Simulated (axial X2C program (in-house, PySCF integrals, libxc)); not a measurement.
# PN⁻: bond curves with and without spin–orbit coupling

Aim: find the lowest determinant of PN⁻, scan the bond at several levels and fit the constants, once spin-free and once with spin–orbit coupling.

The runs use an in-house X2C program for linear molecules on PySCF integrals; all-electron X2C, P dyall-av3z, N dyall-av3z.

All values are calculated.

## 1. Set-up

task.json reads:

```json
{"zs": [15, 7], "q": -1, "bas": ["dyall-av3z", "dyall-av3z"], "levels": ["PBE0", "HF", "r2SCAN0"], "cc": true, "r0": 1.62, "thr": -2.0, "nmax": 90, "npts": 10, "nst": 2, "ntry": 6}
```

Keys: zs atomic numbers; q charge; bas basis sets; levels methods (HF also brings MP2); cc coupled cluster on or off; r0 starting distance in Å; thr threshold in hartree for freezing inner shells (an s shell follows its p shell); nmax most natural virtual spinors; npts points asked for on the curve; nst determinants followed; ntry starts of the search.

The run is started by

```
> python so2c.py task.json out
```

Spin-free means the one-electron spin-free X2C Hamiltonian; two-component (2c) means X2C with spin–orbit coupling and atomic mean-field two-electron Coulomb and Gaunt terms. Basis: P dyall-av3z contracted to [9s8p3d2f], N dyall-av3z contracted to [7s7p3d2f]; Gaussian nuclei, density fitting. Masses: P 30.974 u, N 14.003 u.

Notation: σ, π±, δ± give the projection m of an orbital's angular momentum (0, ±1, ±2), α and β its spin, Λ and M_S the sums; ω is the projection of a spinor's total angular momentum and Ω the sum. Logs are in hartree.

The results follow Hamiltonian by Hamiltonian and level by level.

## 2. State search with PBE0

PBE0 moves the distance from 1.620 Å to 1.542 Å and compares determinants there.

Spin-free determinants:

```
ΔE (eV)             state                                  open shells
   0.00  M_S = 1/2, Λ = 1                    beyond closed shells: π+α
   1.26  M_S = 1/2, Λ = 0                     beyond closed shells: σα
   3.03  M_S = 3/2, Λ = 1  beyond closed shells: 2 × π+α, π+β, 2 × π-α
   3.18  M_S = 3/2, Λ = 0           beyond closed shells: σα, π+α, π-α
   3.83  M_S = 1/2, Λ = 0           beyond closed shells: σβ, π+α, π-α
   4.13  M_S = 1/2, Λ = 1  beyond closed shells: π+α, 2 × π+β, 2 × π-α
   4.13  M_S = 1/2, Λ = 3  beyond closed shells: 2 × π+α, 2 × π+β, π-α
```

Two-component determinants:

| ΔE (eV) | state | open shells |
| --- | --- | --- |
| 0.00 | Ω = 1/2 | excess of +ω over −ω: ω = 1/2 |
| 0.01 | Ω = 3/2 | excess of +ω over −ω: ω = 3/2 |
| 3.03 | Ω = 5/2 | excess of +ω over −ω: ω = -1/2, 2 × ω = 3/2 |
| 3.05 | Ω = 1/2 | excess of +ω over −ω: 2 × ω = -1/2, ω = 3/2 |
| 4.12 | Ω = 3/2 | excess of +ω over −ω: ω = 3/2 |
| 4.15 | Ω = 5/2 | excess of +ω over −ω: 2 × ω = 1/2, ω = 3/2 |
| 4.85 | Ω = 5/2 | excess of +ω over −ω: ω = 5/2 |

## 3. PBE0, spin-free

State followed: M_S = 1/2, Λ = 1 (beyond closed shells: π+α). The scan is laid around 1.542 Å, a first estimate of the minimum, and this SCF restarts from the orbitals of the search.

Output at 1.542 Å:

```text
spin-free X2C-1e  PBE0
basis functions 119  fitting functions 622  grid points 4351
iter        total energy     max residual
   1       -396.773350234     5.20e-06
   2       -396.773350233     1.22e-05
converged
one-electron -624.45075676  Coulomb 221.78464543  exact exchange -7.34339308  xc functional -22.79731349  nuclear repulsion 36.03346767
```

Along the bond, energies from the lowest point:

| R (Å) | E (eV) | μ (D) | HOMO (eV) | LUMO (eV) | iterations |
| --- | --- | --- | --- | --- | --- |
| 1.341 | 1.4408 | 0.60 | 1.80 | 3.03 | 14 |
| 1.403 | 0.5974 | 0.09 | 1.78 | 3.14 | 14 |
| 1.450 | 0.2358 | -0.28 | 1.74 | 3.19 | 14 |
| 1.496 | 0.0501 | -0.60 | 1.67 | 3.22 | 14 |
| 1.542 | 0.0000 | -0.88 | 1.58 | 3.22 | 2 |
| 1.596 | 0.0723 | -1.14 | 1.44 | 3.18 | 14 |
| 1.650 | 0.2482 | -1.33 | 1.29 | 3.11 | 15 |
| 1.719 | 0.5794 | -1.48 | 1.09 | 2.96 | 15 |
| 1.804 | 1.0730 | -1.48 | 0.86 | 2.76 | 17 |
| 1.927 | 1.8191 | -1.23 | 0.65 | 2.57 | 20 |

Dipoles are positive if N is the positive end and refer to the centre of mass.

Outer orbitals at the reference distance:

```tsv
symmetry	occupied	ε (eV)	atomic character
σα	yes	-16.82	52% N s, 19% P s, 12% P p
σβ	yes	-16.27	50% N s, 21% P s, 12% P p
σα	yes	-7.57	40% P s, 22% N p, 16% P p
σβ	yes	-6.92	38% P s, 22% N p, 17% P p
π+α	yes	-3.24	58% N p, 33% P p, 3% P d
σα	yes	-2.77	52% N p, 24% P p, 10% P s
π-α	yes	-2.73	55% N p, 37% P p, 3% N d
σβ	yes	-2.41	50% N p, 25% P p, 11% P s
π-β	yes	-2.23	51% N p, 40% P p, 4% N d
π+β	yes	-2.23	51% N p, 40% P p, 4% N d
π+α	yes	1.58	46% P p, 22% N p, 20% P d
π-α	no	3.22	60% P p, 17% P d, 17% N p
σα	no	3.66	66% P p, 32% P s
σα	no	3.75	55% P s, 26% P p, 14% N p
π-β	no	3.79	67% P p, 15% P d, 14% N p
```

PBE0 fields in the half plane through the axis: z from -2.4 to 3.9 Å across, distance from the axis 0.15 to 2.25 Å upwards; P lies at z = 0 and N at z = 1.542 Å; the ELF is damped to zero where the density is low.

log10 density (e/bohr³). Ten even steps from ' ' (-4.61 ) to '@' (1.15 ):
```
....::::::::--------::::::::::::......      
..::::::--------------------::::::::....    
..::::------============----------::::....  
::::----======++++==============----::::....
::::----==++++++++++++++++++++++==----::::..
::::--====++++****************++++==----::..
::----==++++****##******######**++====--::..
::----==++****%%@@%%**####@@####**++==--::..
```

ELF. Ten even steps from '0' (0.00 ) to '9' (0.92 ):
```
0011234332100000000000
0012456553211111000000
0023577765322222210000
0024789986433445432000
0135899987656677753100
0136899845677899875200
0147996020588699986310
0147991868295829997410
```

Re = 1.539 Å, ωe = 1182 cm⁻¹, ωexe = 5.46 cm⁻¹, Be = 0.7381 cm⁻¹, De = 5.41 eV, μ = -0.86 D.

## 4. HF, spin-free

Output at 1.542 Å:

```text
spin-free X2C-1e  HF
basis functions 119  fitting functions 622  grid points 4351
iter        total energy     max residual
   1       -396.006215982     6.34e-02
   2       -396.020370402     8.69e-03
   3       -396.021629729     4.90e-03
   4       -396.022084248     3.27e-03
   5       -396.022423736     3.23e-03
   6       -396.022760338     3.72e-03
   7       -396.023043198     3.88e-03
   8       -396.022656504     3.61e-03
   9       -396.021002561     1.12e-03
  10       -396.020911135     6.37e-04
  11       -396.020848123     2.64e-04
  12       -396.020845079     1.51e-04
  13       -396.020845198     4.10e-05
  14       -396.020844827     2.98e-05
  15       -396.020844829     1.03e-05
  16       -396.020844831     2.01e-06
converged
one-electron -624.27677660  Coulomb 221.64318101  exact exchange -29.42071690  xc functional 0.00000000  nuclear repulsion 36.03346767
```

On the way the iterations pass 0.060 eV below the final energy, so this may not be the lowest solution of its occupation.

No constants are quoted: the solution changes its character somewhere along the scan, so the fit is set aside.

## 5. r2SCAN0, spin-free

The SCF at the reference distance of 1.542 Å:

```text
spin-free X2C-1e  r2SCAN0
basis functions 119  fitting functions 622  grid points 4351
iter        total energy     max residual
   1       -396.887804358     1.38e-02
   2       -396.888811531     2.84e-03
   3       -396.888505673     6.89e-03
   4       -396.888921132     7.73e-04
   5       -396.888936340     5.11e-04
   6       -396.888948008     4.22e-04
   7       -396.888958325     2.30e-04
   8       -396.888962174     7.16e-05
   9       -396.888962762     1.82e-05
  10       -396.888962784     4.59e-06
  11       -396.888962786     5.12e-07
converged
one-electron -624.48579448  Coulomb 221.83630931  exact exchange -7.34890858  xc functional -22.92403670  nuclear repulsion 36.03346767
```

Re = 1.533 Å, ωe = 1195 cm⁻¹, ωexe = 6.51 cm⁻¹, Be = 0.7436 cm⁻¹, De = 4.89 eV, μ = -0.91 D.

## 6. MP2 and beyond, spin-free

Correlated methods: 11 electrons correlated (frozen shells, counted by type: P 2 s, 1 p; N 1 s), 199 virtual spinors in MP2, 90 natural virtuals in coupled cluster.

Output of the correlated part at 1.542 Å:

```text
correlated 11  virtual 199  natural virtual 90  E(MP2) -0.358276223  MP2 remainder -0.014111924
iter   CCSD correlation   residual
   1     -0.333749219   1.83e-01
   2     -0.348340350   7.89e-02
   3     -0.352890089   3.30e-02
   4     -0.353520543   1.50e-02
   5     -0.353923026   8.19e-03
   6     -0.353961794   4.04e-03
   7     -0.354024621   1.73e-03
   8     -0.354043543   6.94e-04
   9     -0.354036779   3.24e-04
  10     -0.354042309   1.46e-04
  11     -0.354039320   6.74e-05
  12     -0.354040143   3.12e-05
  13     -0.354039805   1.51e-05
  14     -0.354039549   7.79e-06
  15     -0.354039555   3.79e-06
(T) -0.022526100  T1 0.0499  D1 0.1212  max T2 0.103
```

T1 in the output is the amplitude norm over the root of the electron number; divide by √2 for the Lee–Taylor value.

MP2: No constants are quoted: the reference changes its character somewhere along the scan, so the fit is set aside.

CCSD: No constants are quoted: the reference changes its character somewhere along the scan, so the fit is set aside.

CCSD(T): No constants are quoted: the reference changes its character somewhere along the scan, so the fit is set aside.

## 7. A higher determinant, spin-free

State: M_S = 1/2, Λ = 0 (beyond closed shells: σα).

Output at the reference distance:

```text
spin-free X2C-1e  PBE0
basis functions 119  fitting functions 622  grid points 4351
iter        total energy     max residual
   1       -396.727127138     1.71e-05
   2       -396.727127147     3.44e-05
   3       -396.727127158     7.10e-06
   4       -396.727127173     7.71e-06
   5       -396.727127184     2.43e-06
   6       -396.727127185     1.55e-06
converged
one-electron -621.73471192  Coulomb 218.97881752  exact exchange -7.31062371  xc functional -22.69407674  nuclear repulsion 36.03346767
```

| R (Å) | E above the lowest PBE0 point (eV) |
| --- | --- |
| 1.341 | 2.116 |
| 1.403 | 1.428 |
| 1.450 | 1.361 |
| 1.496 | 1.308 |
| 1.542 | 1.258 |
| 1.596 | 1.527 |
| 1.650 | 1.866 |
| 1.719 | 2.380 |
| 1.804 | 2.979 |

No constants are quoted: the solution changes its character somewhere along the scan, so the fit is set aside.

## 8. The spin-free curves together

Energy (eV) of the followed determinant, spin-free, from each level's lowest point:

| R (Å) | PBE0 | HF (jumps) | MP2 (its reference jumps) | CCSD (its reference jumps) | CCSD(T) (its reference jumps) | r2SCAN0 |
| --- | --- | --- | --- | --- | --- | --- |
| 1.341 | 1.441 | 1.271 | 1.615 | n/a | n/a | 1.377 |
| 1.403 | 0.597 | 0.504 | 0.796 | 0.675 | 0.752 | 0.554 |
| 1.450 | 0.236 | 0.179 | 0.573 | 0.291 | 0.354 | 0.207 |
| 1.496 | 0.050 | 0.000 | 0.593 | 0.091 | 0.143 | 0.037 |
| 1.542 | 0.000 | 0.130 | 0.030 | 0.000 | 0.000 | 0.000 |
| 1.596 | 0.072 | 0.276 | 0.000 | 0.042 | 0.010 | 0.086 |
| 1.650 | 0.248 | 0.533 | 0.107 | 0.193 | 0.128 | 0.274 |
| 1.719 | 0.579 | 0.977 | 0.360 | 0.498 | 0.387 | 0.610 |
| 1.804 | 1.073 | 1.630 | 0.779 | n/a | n/a | 1.087 |
| 1.927 | 1.819 | 2.679 | 1.530 | n/a | n/a | 1.791 |

## 9. PBE0, 2c

State followed: Ω = 1/2 (excess of +ω over −ω: ω = 1/2). The scan is laid around 1.542 Å, a first estimate of the minimum, and this SCF restarts from the orbitals of the search.

The SCF at the reference distance of 1.542 Å:

```text
two-component X2C + atomic mean field  PBE0
basis functions 119  fitting functions 622  grid points 4351
iter        total energy     max residual
   1       -396.723462614     2.59e-05
   2       -396.723462623     2.76e-05
   3       -396.723462634     2.08e-05
   4       -396.723462637     1.15e-05
   5       -396.723462641     6.42e-06
   6       -396.723462642     1.88e-06
converged
one-electron -624.32470705  Coulomb 221.75391750  exact exchange -7.34223958  xc functional -22.79364715  nuclear repulsion 36.03346767  atomic mean-field constant -0.05025404
```

Along the bond, energies from the lowest point:

| R (Å) | E (eV) | μ (D) | HOMO (eV) | LUMO (eV) | iterations |
| --- | --- | --- | --- | --- | --- |
| 1.341 | 1.4449 | 0.59 | 1.80 | 3.04 | 14 |
| 1.403 | 0.6001 | 0.07 | 1.78 | 3.14 | 14 |
| 1.450 | 0.2375 | -0.29 | 1.73 | 3.20 | 14 |
| 1.496 | 0.0509 | -0.62 | 1.66 | 3.23 | 14 |
| 1.542 | 0.0000 | -0.89 | 1.57 | 3.23 | 6 |
| 1.596 | 0.0714 | -1.15 | 1.44 | 3.19 | 14 |
| 1.650 | 0.2465 | -1.34 | 1.29 | 3.12 | 15 |
| 1.719 | 0.5766 | -1.49 | 1.08 | 2.97 | 15 |
| 1.804 | 1.0688 | -1.49 | 0.85 | 2.77 | 17 |
| 1.927 | 1.8135 | -1.24 | 0.64 | 2.58 | 20 |

Dipoles are positive if N is the positive end and refer to the centre of mass.

Outer spinors at the reference distance:

| ω | occupied | ε (eV) | atomic character | λ mixture |
| --- | --- | --- | --- | --- |
| -1/2 | yes | -16.81 | 52% N s, 19% P s, 12% P p | 100% σ |
| 1/2 | yes | -16.26 | 49% N s, 21% P s, 12% P p | 100% σ |
| -1/2 | yes | -7.57 | 40% P s, 22% N p, 16% P p | 100% σ |
| 1/2 | yes | -6.91 | 38% P s, 22% N p, 17% P p | 100% σ |
| 1/2 | yes | -3.24 | 58% N p, 34% P p, 3% P d | 100% π |
| -1/2 | yes | -2.76 | 52% N p, 24% P p, 10% P s | 100% σ |
| -3/2 | yes | -2.71 | 55% N p, 37% P p, 3% N d | 100% π |
| 1/2 | yes | -2.40 | 50% N p, 25% P p, 11% P s | 100% σ |
| -1/2 | yes | -2.23 | 51% N p, 40% P p, 4% N d | 100% π |
| 3/2 | yes | -2.21 | 51% N p, 40% P p, 4% N d | 100% π |
| 1/2 | yes | 1.57 | 46% P p, 22% N p, 20% P d | 100% π |
| -3/2 | no | 3.23 | 60% P p, 17% P d, 16% N p | 100% π |
| -1/2 | no | 3.67 | 76% P p, 20% P s | 100% σ |
| -1/2 | no | 3.79 | 67% P p, 15% P d, 14% N p | 100% π |
| 3/2 | no | 3.80 | 67% P p, 15% P d, 14% N p | 100% π |

PBE0 fields in the half plane through the axis: z from -2.4 to 3.9 Å across, distance from the axis 0.15 to 2.25 Å upwards; P lies at z = 0 and N at z = 1.542 Å; the ELF is damped to zero where the density is low.

log10 density (e/bohr³). Ten even steps from '0' (-4.61 ) to '9' (1.15 ):
```
1122223333222222111000
1222333333333322221100
1223334444443333322110
2233444554444444332211
2233455555555555433221
2234455666666665543321
2334556676667776544321
2334566898677977654321
```

ELF. Ten even steps from '0' (0.00 ) to '9' (0.92 ):
```
0011234332100000000000
0012456553211111000000
0023577765322222210000
0024789986433445432000
0135899987656677753100
0136899845677899875200
0147996020588699986310
0147991868295829997410
```

Re = 1.539 Å, ωe = 1181 cm⁻¹, ωexe = 5.49 cm⁻¹, Be = 0.7378 cm⁻¹, De = 5.42 eV, μ = -0.88 D.

## 10. HF, 2c

The SCF at the reference distance of 1.542 Å:

```text
two-component X2C + atomic mean field  HF
basis functions 119  fitting functions 622  grid points 4351
iter        total energy     max residual
   1       -395.956534220     6.34e-02
   2       -395.970688085     8.71e-03
   3       -395.971954876     4.99e-03
   4       -395.972417494     3.28e-03
   5       -395.972765854     3.29e-03
   6       -395.973116047     3.80e-03
   7       -395.973408648     3.96e-03
   8       -395.972992812     3.68e-03
   9       -395.971247038     1.11e-03
  10       -395.971165068     6.73e-04
  11       -395.971092248     2.87e-04
  12       -395.971088050     1.83e-04
  13       -395.971088440     5.02e-05
  14       -395.971087894     3.39e-05
  15       -395.971087883     1.24e-05
  16       -395.971087886     5.41e-06
  17       -395.971087887     4.30e-06
  18       -395.971087888     2.19e-06
converged
one-electron -624.15090210  Coulomb 221.61304821  exact exchange -29.41644763  xc functional 0.00000000  nuclear repulsion 36.03346767  atomic mean-field constant -0.05025404
```

On the way the iterations pass 0.063 eV below the final energy, so this may not be the lowest solution of its occupation.

No constants are quoted: the solution changes its character somewhere along the scan, so the fit is set aside.

## 11. r2SCAN0, 2c

The SCF at the reference distance of 1.542 Å:

```text
two-component X2C + atomic mean field  r2SCAN0
basis functions 119  fitting functions 622  grid points 4351
iter        total energy     max residual
   1       -396.837922623     1.38e-02
   2       -396.838932150     2.80e-03
   3       -396.838640510     6.77e-03
   4       -396.839040213     7.92e-04
   5       -396.839055527     5.14e-04
   6       -396.839067303     4.23e-04
   7       -396.839077594     2.29e-04
   8       -396.839081416     7.11e-05
   9       -396.839081991     1.81e-05
  10       -396.839082013     4.53e-06
  11       -396.839082015     5.11e-07
converged
one-electron -624.35971887  Coulomb 221.80556143  exact exchange -7.34775984  xc functional -22.92037836  nuclear repulsion 36.03346767  atomic mean-field constant -0.05025404
```

Re = 1.534 Å, ωe = 1194 cm⁻¹, ωexe = 6.56 cm⁻¹, Be = 0.7433 cm⁻¹, De = 4.90 eV, μ = -0.92 D.

## 12. Correlated methods, 2c

Correlated methods: 11 electrons correlated (frozen shells, counted by type: P 2 s, 1 p; N 1 s), 199 virtual spinors in MP2, 90 natural virtuals in coupled cluster.

Output of the correlated part at 1.542 Å:

```text
correlated 11  virtual 199  natural virtual 90  E(MP2) -0.357938921  MP2 remainder -0.014100495
iter   CCSD correlation   residual
   1     -0.333592629   1.83e-01
   2     -0.348172312   7.91e-02
   3     -0.352781284   3.35e-02
   4     -0.353445251   1.54e-02
   5     -0.353873072   8.43e-03
   6     -0.353917738   4.14e-03
   7     -0.353983343   1.74e-03
   8     -0.354002681   6.99e-04
   9     -0.353995815   3.28e-04
  10     -0.354001431   1.48e-04
  11     -0.353998429   6.83e-05
  12     -0.353999270   3.17e-05
  13     -0.353998927   1.54e-05
  14     -0.353998662   7.98e-06
  15     -0.353998665   3.88e-06
(T) -0.022514413  T1 0.0512  D1 0.1253  max T2 0.103
```

MP2: No constants are quoted: the reference changes its character somewhere along the scan, so the fit is set aside.

CCSD: No constants are quoted: the reference changes its character somewhere along the scan, so the fit is set aside.

CCSD(T): No constants are quoted: the reference changes its character somewhere along the scan, so the fit is set aside.

## 13. A higher determinant, 2c

State: Ω = 3/2 (excess of +ω over −ω: ω = 3/2).

Output at the reference distance:

```text
two-component X2C + atomic mean field  PBE0
basis functions 119  fitting functions 622  grid points 4351
iter        total energy     max residual
   1       -396.722947022     1.60e-05
   2       -396.722947029     1.57e-05
   3       -396.722947031     1.50e-05
converged
one-electron -624.30873493  Coulomb 221.73741203  exact exchange -7.34195977  xc functional -22.79287800  nuclear repulsion 36.03346767  atomic mean-field constant -0.05025404
```

| R (Å) | E above the lowest PBE0 point (eV) |
| --- | --- |
| 1.341 | 1.453 |
| 1.403 | 0.610 |
| 1.450 | 0.249 |
| 1.496 | 0.064 |
| 1.542 | 0.014 |
| 1.596 | 0.087 |
| 1.650 | 0.263 |
| 1.719 | 0.595 |
| 1.804 | 1.090 |

Re = 1.539 Å, ωe = 1182 cm⁻¹, ωexe = 5.44 cm⁻¹, Be = 0.7383 cm⁻¹, μ = -0.85 D. Te = 0.01 eV.

## 14. The 2c curves together

Energy (eV) of the followed determinant, 2c, from each level's lowest point:

| R (Å) | PBE0 | HF (jumps) | MP2 (its reference jumps) | CCSD (its reference jumps) | CCSD(T) (its reference jumps) | r2SCAN0 |
| --- | --- | --- | --- | --- | --- | --- |
| 1.341 | 1.445 | 1.276 | 1.616 | n/a | n/a | 1.381 |
| 1.403 | 0.600 | 0.507 | 0.797 | 0.677 | 0.754 | 0.556 |
| 1.450 | 0.238 | 0.180 | 0.572 | 0.292 | 0.355 | 0.209 |
| 1.496 | 0.051 | 0.000 | 0.589 | 0.091 | 0.143 | 0.037 |
| 1.542 | 0.000 | 0.132 | 0.036 | 0.000 | 0.000 | 0.000 |
| 1.596 | 0.071 | 0.276 | 0.000 | 0.041 | 0.009 | 0.085 |
| 1.650 | 0.247 | 0.532 | 0.105 | 0.191 | 0.126 | 0.272 |
| 1.719 | 0.577 | 0.975 | 0.359 | 0.495 | 0.385 | 0.607 |
| 1.804 | 1.069 | 1.080 | 1.909 | n/a | n/a | 1.083 |
| 1.927 | 1.814 | 1.738 | 2.752 | n/a | n/a | 1.786 |


## 15. Results

Lowest determinant that the search found at its distance, spin-free: M_S = 1/2, Λ = 1 (beyond closed shells: π+α).

Lowest determinant that the search found at its distance, 2c: Ω = 1/2 (excess of +ω over −ω: ω = 1/2).

```csv
Hamiltonian,level,Re (Å),ωe (cm⁻¹),De (eV)
spin-free,PBE0,1.539,1182,5.41
spin-free,r2SCAN0,1.533,1195,4.89
2c,PBE0,1.539,1181,5.42
2c,r2SCAN0,1.534,1194,4.90
```

No constants: spin-free HF (the solution changes its character somewhere along the scan, so the fit is set aside); spin-free MP2 (the reference changes its character somewhere along the scan, so the fit is set aside); spin-free CCSD (the reference changes its character somewhere along the scan, so the fit is set aside); spin-free CCSD(T) (the reference changes its character somewhere along the scan, so the fit is set aside); 2c HF (the solution changes its character somewhere along the scan, so the fit is set aside); 2c MP2 (the reference changes its character somewhere along the scan, so the fit is set aside); 2c CCSD (the reference changes its character somewhere along the scan, so the fit is set aside); 2c CCSD(T) (the reference changes its character somewhere along the scan, so the fit is set aside).


**Reading.** At PBE0, going from spin-free to two-component changes Re by 0 mÅ, ωe by -0.1 %, which is small (part of it comes from the scalar share of the two-electron terms). De moves by +0.01 eV; both De rest on single-determinant atoms, which can miss part of an open shell's spin–orbit lowering. The highest occupied level is positive at the mean-field levels quoted, so the basis may hold the extra electron and these numbers are no safe properties of the anion.

De refers to P- + N, each in the lowest determinant found, which need not be this curve's own limit. Each curve is one determinant whose occupation by symmetry is held fixed; it was picked as the lowest of a PBE0 search that is not exhaustive. De is counted from the lowest determinant-based energies of the atoms at the same level, without counterpoise correction. Density functionals use the spin component along the axis (collinear). The meta-GGAs lack a current-density term, which matters for open shells with orbital currents, atoms included. The spin-free determinant is spin-contaminated at some levels.

Time and hardware: 13 timed runs behind this (inputs of 2 atoms) needed 2 to 55 s of wall time each (median 4.6 s), on one thread of Intel Xeon at 2.3 GHz. The hosts were shared with other jobs.
